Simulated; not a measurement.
The volume per atom in a series of structures.

Cell A: InSb (zinc blende, F-43m), 2 atoms in the cell, k-point mesh 10×10×10 on the run's own vectors.
```
InSb
1.0
    0.00000     3.31661     3.31661
    3.31661     0.00000     3.31661
    3.31661     3.31661     0.00000
In Sb
1 1
Direct
  0.00000   0.00000   0.00000
  0.25000   0.25000   0.25000
```

Cell B: TlIn7Sb8 (Cm), 64 atoms in the cell; this is a cell whose start was taken from, or built on, an entry of a structure database, and that this text hasn't matched to a measured one, k-point mesh 3×3×3 on the run's own vectors.
```yaml
crystal:
  lattice:
    - [13.31161, -0.00027, 0.00025]
    - [-0.00027, 13.31368, -0.00027]
    - [0.00025, -0.00027, 13.31161]
  atoms:
    - { symbol: Tl, position: [0.00051, 0.00054, 0.99997] }
    - { symbol: In, position: [0.00018, 0.25067, 0.25059] }
    - { symbol: In, position: [0.24926, 0.00093, 0.24994] }
    - { symbol: In, position: [0.25047, 0.25061, 0.00005] }
    - { symbol: Sb, position: [0.12464, 0.12544, 0.37522] }
    - { symbol: Sb, position: [0.12499, 0.37445, 0.12496] }
    - { symbol: Sb, position: [0.37467, 0.12544, 0.12509] }
    - { symbol: Sb, position: [0.37493, 0.37498, 0.37501] }
    - { symbol: In, position: [0.99999, 0.00003, 0.49999] }
    - { symbol: In, position: [0.00001, 0.25068, 0.74942] }
    - { symbol: In, position: [0.25000, 0.99988, 0.75000] }
    - { symbol: In, position: [0.24942, 0.25068, 0.50001] }
    - { symbol: Sb, position: [0.12700, 0.12743, 0.87313] }
    - { symbol: Sb, position: [0.12486, 0.37564, 0.62486] }
    - { symbol: Sb, position: [0.37313, 0.12743, 0.62700] }
    - { symbol: Sb, position: [0.37470, 0.37498, 0.87470] }
    - { symbol: In, position: [0.00053, 0.49939, 0.99985] }
    - { symbol: In, position: [0.00060, 0.74937, 0.25122] }
    - { symbol: In, position: [0.24947, 0.49927, 0.25008] }
    - { symbol: In, position: [0.24998, 0.74942, 0.99937] }
    - { symbol: Sb, position: [0.12511, 0.62411, 0.37551] }
    - { symbol: Sb, position: [0.12670, 0.87290, 0.12673] }
    - { symbol: Sb, position: [0.37316, 0.62233, 0.12284] }
    - { symbol: Sb, position: [0.37086, 0.87499, 0.37554] }
    - { symbol: In, position: [0.00010, 0.49986, 0.50010] }
    - { symbol: In, position: [0.00071, 0.74919, 0.74879] }
    - { symbol: In, position: [0.24996, 0.50000, 0.74996] }
    - { symbol: In, position: [0.24879, 0.74919, 0.50071] }
    - { symbol: Sb, position: [0.12475, 0.62482, 0.87467] }
    - { symbol: Sb, position: [0.12497, 0.87524, 0.62497] }
    - { symbol: Sb, position: [0.37467, 0.62482, 0.62475] }
    - { symbol: Sb, position: [0.37497, 0.87498, 0.87497] }
    - { symbol: In, position: [0.49933, 0.00124, 0.99933] }
    - { symbol: In, position: [0.49988, 0.25070, 0.24948] }
    - { symbol: In, position: [0.75073, 0.00115, 0.25073] }
    - { symbol: In, position: [0.74948, 0.25070, 0.99988] }
    - { symbol: Sb, position: [0.62659, 0.12756, 0.37366] }
    - { symbol: Sb, position: [0.62484, 0.37559, 0.12484] }
    - { symbol: Sb, position: [0.87366, 0.12756, 0.12659] }
    - { symbol: Sb, position: [0.87566, 0.37499, 0.37566] }
    - { symbol: Tl, position: [0.49997, 0.00054, 0.50051] }
    - { symbol: In, position: [0.50005, 0.25061, 0.75047] }
    - { symbol: In, position: [0.74994, 0.00093, 0.74926] }
    - { symbol: In, position: [0.75059, 0.25067, 0.50018] }
    - { symbol: Sb, position: [0.62509, 0.12544, 0.87467] }
    - { symbol: Sb, position: [0.62496, 0.37445, 0.62499] }
    - { symbol: Sb, position: [0.87522, 0.12544, 0.62464] }
    - { symbol: Sb, position: [0.87501, 0.37498, 0.87493] }
    - { symbol: In, position: [0.49948, 0.49876, 0.99948] }
    - { symbol: Tl, position: [0.49955, 0.74932, 0.25005] }
    - { symbol: In, position: [0.75057, 0.49881, 0.25057] }
    - { symbol: Tl, position: [0.75005, 0.74932, 0.99955] }
    - { symbol: Sb, position: [0.62703, 0.62293, 0.37704] }
    - { symbol: Sb, position: [0.62503, 0.87903, 0.12503] }
    - { symbol: Sb, position: [0.87704, 0.62293, 0.12703] }
    - { symbol: Sb, position: [0.87506, 0.87494, 0.37506] }
    - { symbol: In, position: [0.49985, 0.49939, 0.50053] }
    - { symbol: In, position: [0.49937, 0.74942, 0.74998] }
    - { symbol: In, position: [0.75008, 0.49927, 0.74947] }
    - { symbol: In, position: [0.75122, 0.74937, 0.50060] }
    - { symbol: Sb, position: [0.62284, 0.62233, 0.87316] }
    - { symbol: Sb, position: [0.62673, 0.87290, 0.62670] }
    - { symbol: Sb, position: [0.87551, 0.62411, 0.62511] }
    - { symbol: Sb, position: [0.87554, 0.87499, 0.87086] }
```

Computed with an electronic-structure code (plane waves, PAW), the program's default PAW set. Each column's cells are at rest at that level. Cells are local rest points, mostly with their start's symmetry. Larger cells are relaxed from a start prepared with the learned potential CHGNet, on a coarser mesh till forces fall under 0.03 eV/Å, which some starts already meet. The meshes named are those of the closing points.

Values (Å³):

```
system    PBE
------  -----
A       36.48
B       36.86
```

With PBE the value of B exceeds that of A by 0.38 Å³.

The program is a first-principles code.
